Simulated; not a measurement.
Bonds to the group Y in football cage [(HSn)11(YSn)O14(OH)6]2+, five-coordinate site. All species are isolated molecules in the gas phase. Each species was relaxed from one start; no search for lower structures was made at this level. In the def2 sets, heavy atoms carry core potentials. Quantity: electronic energy of homolysis of the metal–ligand bond (relaxed doublet parts, no counterpoise, zero-point or spin–orbit term). Level 1: PBE-D3(BJ)/def2-SVP. Level 2: CAM-B3LYP-D3(BJ)/def2-SVP // PBE-D3(BJ)/def2-SVP. In def2-SVP the basis set superposition error makes bonds too strong.

```json
[
 {"case": "allyl: football cage [(HSn)11(allylSn)O14(OH)6]2+, five-coordinate site", "level 1 (kcal/mol)": "57.7", "level 2 (kcal/mol)": "59.4"},
 {"case": "trifluoromethyl: football cage [(HSn)11(trifluoromethylSn)O14(OH)6]2+, five-coordinate site", "level 1 (kcal/mol)": "59.0", "level 2 (kcal/mol)": "61.2"},
 {"case": "tert-butyl: football cage [(HSn)11(tert-butylSn)O14(OH)6]2+, five-coordinate site", "level 1 (kcal/mol)": "67.3", "level 2 (kcal/mol)": "69.0"},
 {"case": "benzyl: football cage [(HSn)11(benzylSn)O14(OH)6]2+, five-coordinate site", "level 1 (kcal/mol)": "68.1", "level 2 (kcal/mol)": "71.2"},
 {"case": "isopropyl: football cage [(HSn)11(isopropylSn)O14(OH)6]2+, five-coordinate site", "level 1 (kcal/mol)": "68.8", "level 2 (kcal/mol)": "71.0"},
 {"case": "n-butyl: football cage [(HSn)11(n-butylSn)O14(OH)6]2+, five-coordinate site", "level 1 (kcal/mol)": "72.5", "level 2 (kcal/mol)": "74.9"},
 {"case": "methyl: football cage [(HSn)11(methylSn)O14(OH)6]2+, five-coordinate site", "level 1 (kcal/mol)": "73.8", "level 2 (kcal/mol)": "76.3"},
 {"case": "vinyl: football cage [(HSn)11(vinylSn)O14(OH)6]2+, five-coordinate site", "level 1 (kcal/mol)": "78.3", "level 2 (kcal/mol)": "withheld"}
]
```

### Question
Fit level 2 = a + b·x to the 7 complete rows by least squares, with x = level 1 in kcal/mol. Give a, b and the rms residual, and predict the withheld value.

### Answer
Means of the 7 rows: x̄ = 66.743, ȳ = 69 kcal/mol. Σ(x − x̄)² = 231.06 and Σ(x − x̄)(y − ȳ) = 239.79, so b = 1.038 and a = ȳ − b·x̄ = -0.28 kcal/mol. The rms residual is 0.39 kcal/mol. At x = 78.3 the line gives 81.0 kcal/mol, outside the range of the fitted rows. The run for vinyl: football cage [(HSn)11(vinylSn)O14(OH)6]2+, five-coordinate site gave 82.4 kcal/mol, so the line is off by 1.4 kcal/mol, more than twice the rms residual.

Codes: unnamed code.
